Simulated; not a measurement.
The input, for the program:

```yaml
crystal:
  periodic: [false, false, false]
  atoms:
    - {symbol: B, position_ang: [0.000000, 0.000000, 0.000000]}
    - {symbol: N, position_ang: [0.000000, 0.000000, 1.441900]}
basis:
  gaussian: {orbitals: cc-pVDZ}
total_charge: 1
magnetization: {spin_polarized: true, initial_magnetization: 1}
hamiltonian: {xc: {name: B2PLYP}}
correlation: {electrons: outside_noble_gas}
```

```sh
$ dft run in.yaml --threads 1 --pin off --events-out ev --progress --plain --max-ram 2393MiB
```

The program prints:

```
269 factors; integrals over basis functions are off by at most 1.0e-3 eV
mean field evaluation 1: about -2131.2541 eV, gradient 4.8e1 eV
mean field evaluation 2: about -2131.2533 eV, gradient 4.8e1 eV
mean field evaluation 4: about -2143.8003 eV, gradient 8.8e0 eV
mean field evaluation 8: about -2144.5500 eV, gradient 1.1e0 eV
mean field evaluation 16: about -2145.3218 eV, gradient 3.7e-4 eV
mean field evaluation 32: about -2145.3154 eV, gradient 2.7e-1 eV
mean field evaluation 64: about -2146.4082 eV, gradient 6.8e-1 eV
mean field evaluation 96: about -2141.6051 eV, gradient 5.8e-4 eV
mean field -2146.41784648 eV, -78.8794009637 hartree, gradient 9.6e-7 eV, S^2 1.757007; 9 other end points of the search recorded, 0 dependent functions left out
2 core orbitals not correlated: weight in the atoms' cores, before any rotation towards them, 1.000 or more for the frozen orbitals, at most 0.000 for the correlated occupied ones
reference -2146.41793505 eV, -78.8794042187 hartree; 4, 3 occupied and 22, 23 virtual orbitals, 269 factors
second order -4.17577651 eV of doubles, -0.00000000 eV of singles
Total energy: -2147.54539470 eV, -78.9208375969 hartree
```

Ran on 1 thread of Arm Neoverse V1, shared host: 2.1 s wall, 0.13 GiB peak host memory.
